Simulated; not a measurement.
**SiN+ (singlet): PBE, r2SCAN, PBE0, B3LYP, r2SCAN0, wB97M-V, B2PLYP, RPA-PBE over vertical gaps between states, 6-31G**

Aim: run SiN+ (singlet) with these functionals over vertical gaps between states, and hold them against the top wave-function level at the same points.

Computed with an electronic-structure code, Gaussian basis. Level: 6-31G, all electrons in the functionals, frozen cores in the correlation of double hybrids and RPA.

To be run: PBE, r2SCAN, PBE0, B3LYP, r2SCAN0, wB97M-V, B2PLYP, RPA-PBE, at charge 1, singlet; charge 1, triplet.

10 further runs of the same task are left out: 4 for a known fault of the program, 2 that didn't finish, 4 set aside as unsound or not needed.

## 1. The system

The geometry is a PBE0/def2-TZVP stationary point (not a proven minimum).

2 atoms, charge 1, spin multiplicity 1.

Atoms are counted from 1 here; the program's logs count them from 0.

Bond lengths: Si1–N2 1.558 Å.

Geometry (Å):

```xyz
2

Si    0.0000    0.0000    0.0000
N     0.0000    0.0000    1.5576
```

No dispersion term is added; wB97M-V holds VV10 nonlocal correlation. B3LYP takes the VWN-RPA correlation.

The geometry shown and the zero of energy belong to the point charge 1, singlet. The yardstick, FCI, and other wave-function levels (R restricted, U unrestricted, valence and pair active spaces) come from earlier runs.

## 2. PBE, charge 1, singlet

Contents of in.yaml:

```yaml
crystal:
  periodic: [false, false, false]
  atoms:
    - {symbol: Si, position_ang: [0.000000, 0.000000, 0.000000]}
    - {symbol: N, position_ang: [0.000000, 0.000000, 1.557600]}
basis:
  gaussian: {orbitals: 6-31G}
total_charge: 1
magnetization: {spin_polarized: true, initial_magnetization: 0}
hamiltonian: {xc: {name: PBE}}
output: {orbitals: {seedname: orbitals}}
```

Started as:

```bash
$ dft run in.yaml --threads 1 --pin off --events-out ev --progress --plain --max-ram 2393MiB
```

After this run come: PBE, charge 1, triplet; r2SCAN, charge 1, singlet; r2SCAN, charge 1, triplet; PBE0, charge 1, singlet; PBE0, charge 1, triplet; B3LYP, charge 1, singlet; B3LYP, charge 1, triplet; r2SCAN0, charge 1, singlet; r2SCAN0, charge 1, triplet; wB97M-V, charge 1, singlet; wB97M-V, charge 1, triplet; B2PLYP, charge 1, singlet; B2PLYP, charge 1, triplet; RPA-PBE, charge 1, singlet; RPA-PBE, charge 1, triplet.

Before running them: what should the planned runs give, taken together? Wanted: singlet to triplet, FCI; largest miss, PBE; largest miss, r2SCAN; largest miss, PBE0; largest miss, B3LYP; largest miss, r2SCAN0; largest miss, wB97M-V; largest miss, B2PLYP; largest miss, RPA-PBE.

The runs gave:

| quantity | value |
| --- | --- |
| singlet to triplet, FCI | -13.3 kJ/mol |
| largest miss, PBE | -8.6 kJ/mol (singlet to triplet) |
| largest miss, r2SCAN | -14.9 kJ/mol (singlet to triplet) |
| largest miss, PBE0 | -23.2 kJ/mol (singlet to triplet) |
| largest miss, B3LYP | -20.1 kJ/mol (singlet to triplet) |
| largest miss, r2SCAN0 | -23.3 kJ/mol (singlet to triplet) |
| largest miss, wB97M-V | -36.8 kJ/mol (singlet to triplet) |
| largest miss, B2PLYP | -28.2 kJ/mol (singlet to triplet) |
| largest miss, RPA-PBE | -14.9 kJ/mol (singlet to triplet) |
| largest miss, RCCSD(T) | +8.1 kJ/mol (singlet to triplet) |

In words: Of the functionals, PBE keep the smallest largest miss at the points compared (at most 8.6 kJ/mol) and wB97M-V strays most (36.8 kJ/mol, at singlet to triplet). PBE, r2SCAN, PBE0, B3LYP, r2SCAN0, wB97M-V, B2PLYP, RPA-PBE clearly break the spin symmetry at some points (⟨S²⟩ up to 1.08 above the pure value), so energy there is bought with a mixed spin. Functionals and the yardstick converge differently with the basis, so part of each miss in 6-31G is the basis.

Timing: 30 timed runs behind this (inputs of 2 atoms) took 0.51 to 14 s of wall time each (median 3.1 s), on one thread of Arm Neoverse V1. For example: CCSD(T)/6-31G (3 runs), 1.3 to 1.5 s each; B3LYP/6-31G (2 runs), 0.66 to 2.6 s each; PBE/6-31G (2 runs), 1.2 to 3.3 s each; B2PLYP/6-31G (2 runs), 1.7 to 3.3 s each; r2SCAN/6-31G (2 runs), 3.4 to 11 s each; wB97M-V/6-31G (2 runs), 4.2 to 12 s each. This isn't a like-for-like benchmark. The hosts were shared, and the program was a development build.
